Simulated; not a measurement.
This script for a ladder of basis sets of CCl (charge -1) with the program, Python API holds a mistake.

The script, `ccl.py`:
```python
"""How the energy of CCl(-) converges with the basis."""

import dft as az


def main() -> None:
    geometry_ang = [
        ("C", [0.0, 0.0, 0.0]),
        ("Cl", [0.0, 0.0, 1.78]),
    ]
    geometry = az.Crystal.molecule()
    for symbol, xyz in geometry_ang:
        geometry = geometry.atom(symbol, xyz)

    calculation = (
        geometry.calculation()
        .correlation("ccsd_t")
        .charge(-1)  # electrons removed from the neutral system
        .spin("collinear", total=2)  # two spin channels
        .kpoints(2, 2, 2)
    )

    energies = {}
    for basis in ["cc-pVDZ", "cc-pVTZ"]:
        rep = calculation.basis(gaussian=basis).run(threads=1, backend="cpu").report
        size = rep["n_frozen"] + rep["n_occupied"][0] + rep["n_virtual"][0]
        energies[basis] = (rep["reference_energy_ev"] / 27.211386246, rep["free_energy_ev"] / 27.211386246)
        print(f"{basis:14s} {size:4d} orbitals  reference {energies[basis][0]:14.6f} Ha  total {energies[basis][1]:14.6f} Ha")

    # correlation energy at the basis limit from E(X) = E + A / X^3
    small, large = (energies[b][1] - energies[b][0] for b in ("cc-pVDZ", "cc-pVTZ"))
    limit = (3 ** 3 * large - 2 ** 3 * small) / (3 ** 3 - 2 ** 3)
    print(f"correlation energy: {small:.6f} and {large:.6f} Ha, extrapolated {limit:.6f} Ha")
    print(f"share caught by the larger set: {100 * large / limit:.1f} %")


if __name__ == "__main__":
    main()
```

`python ccl.py` gives:
```text
Traceback (most recent call last):
  File "ccl.py", line 38, in <module>
    main()
    ~~~~^^
  File "ccl.py", line 25, in main
    rep = calculation.basis(gaussian=basis).run(threads=1, backend="cpu").report
          ~~~~~~~~~~~~~~~~~~~~~~~~~~~~~~~~~~~~~^^^^^^^^^^^^^^^^^^^^^^^^^^
  ...
dft.RefusalError: invalid value for `basis.gaussian`: such a run doesn't read kpoints; remove what it names
```
(Library frames cut from the traceback.)

Find the fault and give the corrected script.

The fault: a molecule in a Gaussian basis takes no k-points. The correction:

`ccl.py`:
```python
"""How the energy of CCl(-) converges with the basis."""

import dft as az


def main() -> None:
    geometry_ang = [
        ("C", [0.0, 0.0, 0.0]),
        ("Cl", [0.0, 0.0, 1.78]),
    ]
    geometry = az.Crystal.molecule()
    for symbol, xyz in geometry_ang:
        geometry = geometry.atom(symbol, xyz)

    calculation = (
        geometry.calculation()
        .correlation("ccsd_t")
        .charge(-1)  # electrons removed from the neutral system
        .spin("collinear", total=2)  # two spin channels
    )

    energies = {}
    for basis in ["cc-pVDZ", "cc-pVTZ"]:
        rep = calculation.basis(gaussian=basis).run(threads=1, backend="cpu").report
        size = rep["n_frozen"] + rep["n_occupied"][0] + rep["n_virtual"][0]
        energies[basis] = (rep["reference_energy_ev"] / 27.211386246, rep["free_energy_ev"] / 27.211386246)
        print(f"{basis:14s} {size:4d} orbitals  reference {energies[basis][0]:14.6f} Ha  total {energies[basis][1]:14.6f} Ha")

    # correlation energy at the basis limit from E(X) = E + A / X^3
    small, large = (energies[b][1] - energies[b][0] for b in ("cc-pVDZ", "cc-pVTZ"))
    limit = (3 ** 3 * large - 2 ** 3 * small) / (3 ** 3 - 2 ** 3)
    print(f"correlation energy: {small:.6f} and {large:.6f} Ha, extrapolated {limit:.6f} Ha")
    print(f"share caught by the larger set: {100 * large / limit:.1f} %")


if __name__ == "__main__":
    main()
```

The mended script runs so:

```console
$ python ccl.py
cc-pVDZ          32 orbitals  reference    -497.252722 Ha  total    -497.502386 Ha
cc-pVTZ          64 orbitals  reference    -497.281769 Ha  total    -497.624370 Ha
correlation energy: -0.249664 and -0.342601 Ha, extrapolated -0.381733 Ha
share caught by the larger set: 89.7 %
```

Caveats:
- The drop along the ladder measures the basis error, and is no property of the molecule.
- The geometry is a force-field or estimated start, not a minimum of this method, and the last set is no limit. Much of the fall in a total is atomic energy, which cancels in bond and reaction energies.
- The species is open-shell (spin multiplicity 3).
- Inner cores stay frozen, so this is valence correlation.
- For Al to Cl the sets with a tight d function, cc-pV(X+d)Z, are usual.
- The spin state was assumed, and another may lie lower.
- An extrapolation from small basis sets is rough.
- Anions want diffuse functions, which this basis lacks.
- Finished in 2.2 s on 1 thread of Arm Neoverse V2 (shared host), peak memory 0.23 GiB.

(Lines on the test bed's own set-up are left out of the output.)
